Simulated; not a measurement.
Saddle point of C2H5N2, doublet (C₂H₃N (CC#N) + NH₂ → C₂H₂N ([CH2][C][N]) + NH₃; bonds formed: H1–N5; bonds broken: H1–C2), PBE0-D4/def2-TZVP structure:

```
9
angstrom
H 0.5559 0.0578 0.4103
C 0.4239 0.0524 -0.8598
C -0.9466 -0.1231 -1.2117
N -2.0645 -0.2668 -1.4544
N 0.4586 0.0458 1.7216
H 1.0584 -0.7754 -1.1726
H 0.8254 1.0188 -1.1604
H -0.0903 -0.8076 1.8603
H -0.2207 0.7982 1.8666
```

Energies are electronic, without zero-point energy. Barriers and step energies count from the start structure reached by relaxing down the imaginary mode; all methods use the PBE0-D4 structures, on which another method's saddle can fall below an end. Basis: def2-TZVPP, with def2-QZVPP for the basis limit; cores frozen in the correlated methods; orbitals are unrestricted. B3LYP uses VWN-RPA correlation. Extrapolation: Hartree–Fock as exp(−7.88 √X), correlation as X^−2.97.

```csv
method,barrier (kJ/mol),step energy (kJ/mol)
SPW92,?,-69.4
PBE-D4,12.8,-54.0
BLYP-D4,22.0,-51.8
r2SCAN-D4,30.8,-48.6
B97M-V,43.4,-46.3
PBE0-D4,?,-44.5
B3LYP-D4,?,-45.5
r2SCAN0-D4,50.0,-42.5
BHLYP-D4,70.6,-34.7
CAM-B3LYP-D4,51.6,-42.6
wB97X-V,56.2,-36.7
wB97M-V,57.6,-39.3
B2PLYP,52.3,-40.9
PBE-QIDH,58.9,-35.0
RPA on PBE,63.9,-27.8
HF,127.1,-23.1
MP2,71.4,-4.5
CCSD,73.0,-33.1
CCSD(T),62.9,-34.5
```

(1) Fill in the withheld barriers. (An estimate is asked for; the value comes from the calculation.)

No T1 diagnostic of these runs exceeds 0.029. ⟨S²⟩ of the unrestricted Hartree–Fock references: 0.76 to 0.93 (a pure state has 0.75). The unrestricted reference is spin-contaminated, which hurts MP2 most.

Answers

(1) The calculation gives: SPW92 -21.0; PBE0-D4 39.4; B3LYP-D4 41.4 kJ/mol. Each is the energy of the saddle less that of the start structure, by the same method.

For comparison, the barrier by CCSD(T) at an estimated basis limit (MP2 extrapolated from triple and quadruple zeta, plus CCSD(T) − MP2 in triple zeta) is 62.3 kJ/mol.

Labels in which every atom is bracketed show which atoms are joined, not bond orders.

For scale, one of the runs: CCSD(T)/def2-TZVPP, 194 basis functions, launched by `dft run in.yaml --threads 4 --pin off --events-out ev --progress --plain --max-ram 9574MiB`. Hardware: 4 CPU threads of an Arm Neoverse V1, shared host. Wall time 2.4 min; peak host memory 6.2 GiB.
